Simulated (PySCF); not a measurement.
Simulated C 1s region for `COCC#P`, binding energy against the vacuum level.

Every computed line was given a Gaussian of 0.7 eV full width at half maximum and an area set by the number of equivalent atoms; the highest printed point is 100. Level of theory: PySCF 2.14.0, delta-SCF UKS SCAN, pcX-2 on the ionised atom, pcseg-1 elsewhere, spin-free X2C.

binding energy (eV), intensity and a bar:
```
    289.8          0 
    289.9          1 
    290.0          3 #
    290.1          7 ##
    290.2         15 ####
    290.3         26 ########
    290.4         42 #############
    290.5         60 ##################
    290.6         76 #######################
    290.7         86 ##########################
    290.8         87 ##########################
    290.9         79 ########################
    291.0         64 ###################
    291.1         46 ##############
    291.2         30 #########
    291.3         18 #####
    291.4         12 ###
    291.5         11 ###
    291.6         15 ####
    291.7         25 #######
    291.8         40 ############
    291.9         58 #################
    292.0         75 #######################
    292.1         90 ###########################
    292.2         98 #############################
    292.3        100 ##############################
    292.4         99 ##############################
    292.5         98 #############################
    292.6         99 ##############################
    292.7        100 ##############################
    292.8         98 #############################
    292.9         90 ###########################
    293.0         76 #######################
    293.1         58 #################
    293.2         40 ############
    293.3         24 #######
    293.4         13 ####
    293.5          7 ##
    293.6          3 #
    293.7          1 
    293.8          0
```

How many maxima does the curve show, and how many computed lines lie under it?

The curve has 3 maxima (at 290.8, 292.3 and 292.7 eV). Under it lie 3 lines from 3 inequivalent carbon sites.

Decompose the envelope and assign each component. Numbering: `[CH3:1][O:2][CH2:3][C:4]#[P:5]`.

```json
{"position (eV)": "290.76", "relative area": "1", "line": "C 1s", "atoms": "C4", "environment": "triply bonded carbon"}
{"position (eV)": "292.18", "relative area": "1", "line": "C 1s", "atoms": "C1", "environment": "methoxy carbon"}
{"position (eV)": "292.82", "relative area": "1", "line": "C 1s", "atoms": "C3", "environment": "sp3 carbon bound to oxygen"}
```

What are the centre and the root-mean-square width of the whole band?

The area-weighted mean of the lines is 291.92 eV. Their own spread about it is 0.86 eV (rms) and each Gaussian has σ = 0.7/2.355 = 0.30 eV; the variances add, which gives 0.91 eV.

The listed C 1s values span 2.06 eV, from C4 (bonded to C and P (triple bond)) to C3 (bonded to O, C and 2 H). The widest gap between neighbouring values is 1.42 eV, between 290.76 and 292.18 eV. Summing the Pauling electronegativity differences to the bonded atoms, each weighted by its formal bond order, gives -1.08 for the lowest site and +0.19 for the highest; no listed site has a larger sum than the highest.

Shake-up satellites, vibrational structure and lifetime widths aren't simulated. Spin contamination (⟨S²⟩ against 0.75 for a pure doublet) is marked for C 1s of C4 (0.98), which makes this value less certain. One conformer (not necessarily the lowest) at the GFN2-xTB geometry, without solvent, vibrations or thermal averaging.

The run took 35 s of wall time on an Arm Neoverse V2 with one thread, no GPU, shared host, and the process peaked at 0.48 GiB of memory.

The values belong to the conformer `[CH3:1][O:2][CH2:3][C:4]#[P:5]`: C1–O2–C3–C4 65°.
